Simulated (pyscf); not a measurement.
H₃Si–O–SiH₂–O–SiH₃ (SMILES [SiH3]O[SiH2]O[SiH3]) + HF (SMILES F) + HF (SMILES F) -> F–SiH₂–O–SiH₃ (SMILES F[SiH2]O[SiH3]) + HO–SiH₃ (SMILES O[SiH3]) + HF (SMILES F), a multi-bond step (singlet surface; O–Si, F–H, F–H broken, F–Si, H–O, F–H formed). Single points on ωB97X-D3(BJ)/def2-SVP structures (PySCF, gas phase). Energies in eV from the separated reactants.

Small-basis levels: PySCF, no dispersion term, spherical d functions. AM1 to PM7: differences of heats of formation from MOPAC. GFN2-xTB: tblite. Cost: rough CPU time at the saddle relative to B3LYP/6-31G*, from one job on a shared machine.

```tsv
level	barrier	reaction energy	cost
HF/STO-3G	-0.66	-0.31	0.04
HF/6-31G*	0.43	-0.55	0.1
BP86/6-31G*	-0.95	-0.68	2
B3LYP/3-21G	-2.75	-0.65	0.6
B3LYP/6-31G*	-0.74	-0.69	1
PBE/def2-SVP	-0.99	-0.46	2
GFN2-xTB	0.06	-0.56	–
PM3	2.42	0.00	–
PM6	1.44	+0.01	–
ωB97M-D3(BJ)/def2-TZVP	-0.02	-0.28	–
```

Against the last row the barrier runs from -2.72 (B3LYP/3-21G) to +2.44 eV (PM3). ωB97M-D3(BJ)/def2-TZVP has limits of its own. On the reactant side the descent ends in a bound adduct (not fully relaxed), 0.73 eV under the separated species and 0.71 eV under the saddle at ωB97X-D3(BJ)/def2-TZVP. On the product side the descent ends in an adduct with a O–Si contact, 0.00 eV over the separated species and 0.18 eV under the saddle at ωB97X-D3(BJ)/def2-TZVP. At ωB97M-D3(BJ) the saddle lies under the separated reactants, which points to a path from their complex (located at ωB97X-D3(BJ) alone). What is counted as broken (O–Si) persists as a longer contact in the product adduct; parting that adduct is a step of its own. One saddle was located; it need not be the lowest between these sides.
